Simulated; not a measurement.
Consider the hydrogen abstraction from the Si–H bond: `F[SiH2]Cl` + `F[C](F)F`• → `F[SiH]Cl`• + `FC(F)F`.

Computed with an electronic-structure code on PBE0-D4/def2-TZVP structures; ΔE is electronic, products minus reactants. CBS: MP2 limit from def2 TZ/QZ plus the TZ coupled-cluster correction, frozen cores. This one scheme is used for every species. DFT in def2-TZVPP. B3LYP here is the variant with VWN-RPA as its local correlation; programs differ in this. Open shells (•) are unrestricted, without spin–orbit coupling.

```tsv
level	ΔE (kJ/mol)	difference from CCSD(T)/CBS
LDA (SPW92)	-73.4	-13.4
r2SCAN-D4	-55.6	4.4
r2SCANh-D4	-55.0	5.0
B3LYP	-57.9	2.1
r2SCAN0	-54.0	6.0
BHLYP	-53.0	7.0
MP2/def2-TZVPP	-64.5	-4.5
CCSD(T)/def2-TZVPP	-59.5	0.5
HF/CBS(def2)	-39.2	20.8
CCSD/CBS(def2)	-58.2	1.8
CCSD(T)/CBS	-60.0	0
```

Task: What do rigid-rotor, harmonic-oscillator terms from PBE0-D4/def2-TZVP frequencies (298.15 K, 1 bar) make of the CCSD(T)/CBS value? (Best estimate.)

Result: Computed: ΔZPE = +9.2 kJ/mol, ΔH = -51.0 kJ/mol, ΔS = -1 J/(mol·K), ΔG = -50.7 kJ/mol. Open shells count their whole term as degenerate.

Largest T1 diagnostic among the species: 0.014.

At CCSD(T), def2-SVP lies +5.0 kJ/mol from the extrapolated value and def2-TZVPP +0.5 kJ/mol. From BLYP to BHLYP (50 % exact exchange), in def2-TZVPP and without D4, ΔE moves by +6.2 kJ/mol.

CCSD(T)/CBS has its own doubt, a few kJ/mol and more with outer-core shells, so smaller differences from it don't rank the levels.

Wall times of runs on species here (4 to 5 atoms): CCSD(T)/def2-SVP single point (4 runs), 0.5 to 1.4 s each; PBE0-D4/def2-TZVP vibrational analysis (4 runs), 11 to 25 s each. They ran on 2 to 4 threads of AMD EPYC 7R13 or Arm Neoverse V2 (where recorded). Some hosts were shared, and the program was a development build.
